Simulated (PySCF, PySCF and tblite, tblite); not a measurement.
# tert-amylamine (C5H13N): a path driven as pyramidal inversion, and NMR exchange, part 2 of 2

PySCF and tblite. Atoms count from 0. The steps go on from the part before.

## 7. Shieldings, saddle of leg 1: CAM-B3LYP/pcSseg-1

What the job is given:

```
{"job": {"kind": "nmr", "xc": "CAM-B3LYP", "basis": "pcSseg-1", "pop": false}, "charge": 0, "multiplicity": 1}
C      2.080294     0.119308    -0.306212
C      0.696848     0.028072    -0.938690
C     -0.459305     0.071430     0.091128
C     -0.381479    -1.115834     1.050967
C     -1.791761     0.007249    -0.680665
N     -0.399556     1.281191     0.862389
H      2.321368    -0.786064     0.244646
H      2.121044     0.964479     0.377187
H      2.837334     0.259176    -1.074823
H      0.619068    -0.888286    -1.526138
H      0.566256     0.871826    -1.620730
H     -1.251262    -1.121295     1.704322
H      0.510873    -1.052262     1.667727
H     -0.358352    -2.050643     0.497322
H     -1.863935    -0.914592    -1.251875
H     -2.626356     0.055326     0.014620
H     -1.868964     0.847282    -1.367325
H     -0.456409     2.165708     0.403364
H     -0.295708     1.257929     1.852784
```

The log of the run:

```text
coarse grid: 14552 points
cycle   1  E = -252.8312822709  dE =  6.193e-01  |g| = 4.488e-01  |ddm| = 3.549e+00
cycle   2  E = -252.8436731474  dE = -1.239e-02  |g| = 4.158e-01  |ddm| = 6.482e-01
cycle   3  E = -252.8809217704  dE = -3.725e-02  |g| = 3.461e-02  |ddm| = 3.190e-01
cycle   4  E = -252.8810764496  dE = -1.547e-04  |g| = 2.387e-02  |ddm| = 4.232e-02
cycle   5  E = -252.8811996273  dE = -1.232e-04  |g| = 1.298e-03  |ddm| = 1.818e-02
cycle   6  E = -252.8812000444  dE = -4.171e-07  |g| = 5.077e-04  |ddm| = 2.215e-03
final grid: 136872 points
cycle   7  E = -252.9322015272  dE = -4.060e-05  |g| = 5.091e-03  |ddm| = 2.288e-02
cycle   8  E = -252.9322025626  dE = -1.035e-06  |g| = 4.776e-03  |ddm| = 8.929e-03
cycle   9  E = -252.9322079673  dE = -5.405e-06  |g| = 2.860e-04  |ddm| = 3.937e-03
cycle  10  E = -252.9322079807  dE = -1.333e-08  |g| = 1.903e-04  |ddm| = 5.110e-04
cycle  11  E = -252.9322079887  dE = -8.022e-09  |g| = 2.116e-05  |ddm| = 1.585e-04
cycle  12  E = -252.9322079888  dE = -1.199e-10  |g| = 8.666e-06  |ddm| = 3.970e-05
converged SCF energy = -252.9322079888

GIAO shielding tensors (ppm)
atom      isotropic    diamagn.    paramagn.     s11        s22        s33       span
  0 C      175.198     245.234     -70.036    166.757    172.505    186.332     19.575
  1 C      143.252     247.178    -103.926    130.513    131.892    167.352     36.839
  2 C      135.210     240.033    -104.823    115.263    140.046    150.321     35.058
  3 C      157.304     247.290     -89.986    135.783    149.659    186.470     50.687
  4 C      145.712     245.533     -99.821    121.423    131.624    184.089     62.666
  5 N      229.191     318.751     -89.561    157.334    238.212    292.026    134.692
  6 H       30.990      30.589       0.401     25.944     30.090     36.935     10.990
  7 H       30.050      30.617      -0.567     25.162     30.372     34.616      9.454
  8 H       30.912      28.531       2.381     26.068     28.062     38.607     12.539
  9 H       30.459      32.662      -2.203     26.104     30.048     35.224      9.120
 10 H       30.704      32.831      -2.127     25.902     30.841     35.368      9.466
 11 H       30.779      31.234      -0.455     27.274     28.572     36.490      9.216
 12 H       30.675      32.135      -1.459     26.286     30.080     35.660      9.374
 13 H       31.042      31.485      -0.444     27.477     28.206     37.442      9.965
 14 H       30.655      30.926      -0.272     26.946     28.204     36.814      9.868
 15 H       30.466      30.452       0.014     27.090     28.170     36.138      9.048
 16 H       30.613      31.053      -0.440     27.446     28.466     35.927      8.481
 17 H       32.063      33.855      -1.792     24.569     28.202     43.417     18.848
 18 H       30.904      34.040      -3.136     24.673     27.305     40.735     16.062
```

Wall time 21 s (1 thread of Arm Neoverse V2, shared host); peak memory 0.83 GiB.

This run: HOMO -7.50 eV, LUMO 2.20 eV; dipole 0.39 D.

## 8. Shieldings, end: CAM-B3LYP/pcSseg-1

What the job is given:

```
{"job": {"kind": "nmr", "xc": "CAM-B3LYP", "basis": "pcSseg-1", "pop": false}, "charge": 0, "multiplicity": 1}
C      2.064964     0.144080    -0.261334
C      0.678509     0.070940    -0.893215
C     -0.498858     0.060909     0.112463
C     -0.419142    -1.150927     1.042863
C     -1.809845     0.003046    -0.679718
N     -0.555163     1.255862     0.946013
H      2.273285    -0.741945     0.332776
H      2.161536     1.021043     0.376865
H      2.822038     0.213449    -1.039754
H      0.615184    -0.828304    -1.509266
H      0.550120     0.932183    -1.556150
H     -1.294359    -1.168587     1.686299
H      0.462989    -1.098471     1.675588
H     -0.384028    -2.072288     0.467614
H     -1.873232    -0.919833    -1.249893
H     -2.650639     0.055050     0.006025
H     -1.877153     0.842138    -1.368996
H     -0.582442     2.089020     0.368141
H      0.260353     1.313765     1.544987
```

The log of the run:

```text
coarse grid: 14552 points
cycle   1  E = -252.8392719958  dE =  5.855e-01  |g| = 4.436e-01  |ddm| = 3.528e+00
cycle   2  E = -252.8536640906  dE = -1.439e-02  |g| = 3.997e-01  |ddm| = 6.646e-01
cycle   3  E = -252.8881601509  dE = -3.450e-02  |g| = 4.015e-02  |ddm| = 3.072e-01
cycle   4  E = -252.8884034110  dE = -2.433e-04  |g| = 2.202e-02  |ddm| = 4.154e-02
cycle   5  E = -252.8885060629  dE = -1.027e-04  |g| = 3.432e-03  |ddm| = 1.856e-02
cycle   6  E = -252.8885087231  dE = -2.660e-06  |g| = 4.877e-04  |ddm| = 3.578e-03
final grid: 136872 points
cycle   7  E = -252.9392824879  dE = -4.257e-05  |g| = 5.203e-03  |ddm| = 2.622e-02
cycle   8  E = -252.9392836305  dE = -1.143e-06  |g| = 4.840e-03  |ddm| = 9.140e-03
cycle   9  E = -252.9392892146  dE = -5.584e-06  |g| = 2.911e-04  |ddm| = 3.996e-03
cycle  10  E = -252.9392892282  dE = -1.362e-08  |g| = 1.884e-04  |ddm| = 5.136e-04
cycle  11  E = -252.9392892361  dE = -7.897e-09  |g| = 2.367e-05  |ddm| = 1.678e-04
cycle  12  E = -252.9392892362  dE = -1.328e-10  |g| = 9.143e-06  |ddm| = 3.685e-05
converged SCF energy = -252.9392892362

GIAO shielding tensors (ppm)
atom      isotropic    diamagn.    paramagn.     s11        s22        s33       span
  0 C      175.578     246.093     -70.514    168.327    172.843    185.565     17.238
  1 C      142.090     248.096    -106.007    123.849    134.461    167.959     44.110
  2 C      133.974     241.831    -107.856    119.433    133.929    148.560     29.128
  3 C      157.028     246.823     -89.796    136.561    149.123    185.399     48.837
  4 C      149.556     245.991     -96.436    127.728    134.822    186.116     58.388
  5 N      208.704     317.065    -108.361    159.802    208.273    258.037     98.235
  6 H       30.863      30.983      -0.120     25.822     30.115     36.652     10.830
  7 H       30.747      31.342      -0.595     25.989     30.290     35.961      9.971
  8 H       30.732      28.751       1.980     25.925     27.876     38.394     12.470
  9 H       30.313      33.029      -2.717     25.883     29.995     35.060      9.177
 10 H       30.754      33.245      -2.491     25.950     31.038     35.273      9.323
 11 H       30.562      30.722      -0.160     26.979     28.350     36.357      9.378
 12 H       30.694      32.104      -1.410     26.365     29.982     35.735      9.371
 13 H       31.146      31.579      -0.432     27.632     28.221     37.586      9.953
 14 H       30.732      31.003      -0.272     27.205     28.336     36.654      9.449
 15 H       30.342      30.290       0.052     26.776     27.907     36.344      9.568
 16 H       30.784      31.252      -0.468     27.319     28.606     36.428      9.108
 17 H       31.885      33.752      -1.867     25.540     28.495     41.620     16.080
 18 H       30.591      34.009      -3.418     24.569     28.365     38.838     14.269
```

It took 21 s on 1 thread of Arm Neoverse V2, shared host; peak memory 0.87 GiB.

This run: HOMO -8.13 eV, LUMO 2.07 eV; dipole 1.24 D.

## 9. Barriers, rates and exchange

What the job is given:

```
{"job": {"smiles": "CCC(C)(C)N", "charge": 0, "mult": 1, "motion": "inversion", "what": "nitrogen", "atoms": [5], "drives": [{"terms": [["t", [18, 2, 17, 5], 0.3333333333333333], ["t", [2, 17, 18, 5], 0.3333333333333333], ["t", [17, 18, 2, 5], 0.3333333333333333]], "neg": true, "n": 8}], "study": "path", "level": {"kind": "nmr", "xc": "CAM-B3LYP", "basis": "pcSseg-1"}, "fields": [90, 100, 360], "first": 3, "seed": 844, "kind": "path"}, "charge": 0, "multiplicity": 1}
C      2.104527     0.079520    -0.331141
C      0.706006     0.046139    -0.935761
C     -0.418417     0.073376     0.114779
C     -0.325689    -1.128405     1.057511
C     -1.775559     0.041714    -0.612088
N     -0.254501     1.281235     0.917690
H      2.337946    -0.858640     0.164205
H      2.169470     0.883656     0.396134
H      2.844976     0.246204    -1.110334
H      0.590636    -0.846020    -1.554285
H      0.582657     0.916484    -1.585774
H     -1.201255    -1.168494     1.702612
H      0.555600    -1.040197     1.684787
H     -0.271684    -2.053990     0.490729
H     -1.887163    -0.880740    -1.176387
H     -2.592294     0.105322     0.105797
H     -1.859305     0.879355    -1.303263
H     -0.343962     2.106385     0.334079
H     -0.971793     1.326349     1.633248
```

The log of the run:

```text
stationary points (kcal/mol above the start)
  n  kind          group   xTB      DFT    lowest mode
  0  minimum      C1       0.00     0.00     104.2
  1  saddle       C1       5.58     4.47    -755.3
  2  minimum      C1       0.44     0.00      65.0

GFN2-xTB energies: T/K, barrier G, reaction G (kcal/mol), k forward, k back (1/s)
 150.00     4.19     0.33   2.42e+06   7.22e+06
 200.00     4.15     0.32   1.21e+08   2.72e+08
 250.00     4.11     0.32   1.34e+09   2.54e+09
 298.15     4.07     0.32   6.48e+09   1.11e+10
 350.00     4.03     0.32   2.22e+10   3.54e+10
 400.00     4.00     0.33   5.46e+10   8.27e+10
 500.00     3.95     0.35   1.96e+11   2.79e+11

CAM-B3LYP/pcSseg-1 + D3(BJ) energies: T/K, barrier G, reaction G (kcal/mol), k forward, k back (1/s)
 150.00     3.09    -0.11   9.75e+07   6.76e+07
 200.00     3.05    -0.12   1.94e+09   1.45e+09
 250.00     3.00    -0.12   1.23e+10   9.71e+09
 298.15     2.97    -0.12   4.16e+10   3.42e+10
 350.00     2.93    -0.11   1.08e+11   9.23e+10
 400.00     2.89    -0.10   2.18e+11   1.91e+11
 500.00     2.85    -0.09   5.94e+11   5.45e+11
```

Barriers by level (kcal/mol; entropies in cal/(mol K)). Zero-point and thermal terms come from xTB in every row. ΔG‡ leaves symmetry out; the rate counts one path; effective ΔG‡, where given, is the barrier that would give that rate by Eyring's equation alone:

```
                      level   ΔE‡  with zero-point   ΔH‡  ΔS‡  ΔG‡ (298 K)  ΔE of reaction  k at 298 K (1/s)  effective ΔG‡
                   GFN2-xTB  5.58             4.28  4.40  1.1         4.07            0.44           6.5e+09           4.07
CAM-B3LYP/pcSseg-1 + D3(BJ)  4.47             3.18  3.29  1.1         2.97            0.00           4.2e+10           2.97
```

Sites that the driver pairs across this motion, and where their lines would merge (no couplings; faster rotations or exchange between molecules can average them sooner):

```csv
nucleus,sites: shielding (ppm),proton frequency (MHz),spread (Hz),coalescence (K),lines at 298 K
13C,C4: 145.0; C4 (end): 149.6,360,410,74,–
15N,N5: 197.8; N5 (end): 208.7,360,398,74,–
13C,C1: 144.7; C1 (end): 142.1,360,233,72,–
1H,H18: 31.20; H18 (end): 30.59,360,219,72,–
1H,H17: 31.58; H17 (end): 31.89,360,111,70,–
1H,"H6, H7, H8: 30.55; H6, H7, H8 (end): 30.78",360,85,70,–
13C,C3: 156.3; C3 (end): 157.0,360,66,69,–
13C,C0: 175.0; C0 (end): 175.6,360,53,68,–
```

Rows that set an atom against itself at the end compare its shielding in the two forms.

## 10. What came out

What follows sums up all 2 parts.

| quantity | value |
| --- | --- |
| barrier (CAM-B3LYP/pcSseg-1 + D3(BJ)) | ΔE‡ 4.5, ΔG‡(298 K) 3.0 kcal/mol |
| barrier (GFN2-xTB) | ΔE‡ 5.6 kcal/mol |
| rate at 298 K | 4.2e+10 s⁻¹ |
| end of the path | 0.0 kcal/mol from the start |

DFT puts the top 4.5 kcal/mol above the start (xTB: 5.6); the rate from the DFT barrier is 4.2e+10 s⁻¹ at 298 K. An error of 1.4 kcal/mol changes that rate tenfold. The moving atom is hydrogen and the barrier is narrow, so tunnelling, which is left out, should speed the exchange.
